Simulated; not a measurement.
System: CH3N, charge 0, singlet. CH3N (SMILES C=N).
wB97X-D3(BJ)/def2-SVP geometry:
```
C
N 1 1.2666
H 2 1.0268 1 110.10
H 1 1.1028 2 119.26 3 180.00
H 1 1.1068 4 115.79 2 180.00
```

Hartree-Fock and CCSD correlation energies in hartree. Radicals and triplets start from unrestricted determinants; spin-orbit coupling is neglected. Cores are frozen in correlated methods. No relativity. The restricted determinant of CH3N (C=N, singlet) is unstable towards broken spin symmetry in at least one set run.

| basis | X | E(HF) | E(corr, CCSD) |
|---|---|---|---|
| cc-pVTZ | 3 | -94.06676 | -0.38892 |
| cc-pVQZ | 4 | -94.07385 | -0.40881 |
| cc-pV5Z | 5 | -94.07561 | withheld |

Q: Fit E(corr) = E∞ + A/X³ to X = 3 and 4, predict X = 5, and compare with the run.

A: A = (-0.38892 - (-0.40881))/(1/27 - 1/64) = 0.9289; E∞ = -0.40881 - A/64 = -0.42332; at X = 5, E∞ + A/125 = -0.41589. The run gave -0.41530, 0.59 mEh above the prediction. The same form on X = 4 and 5 gives E∞ = -0.42211, 1.22 mEh above the first estimate.
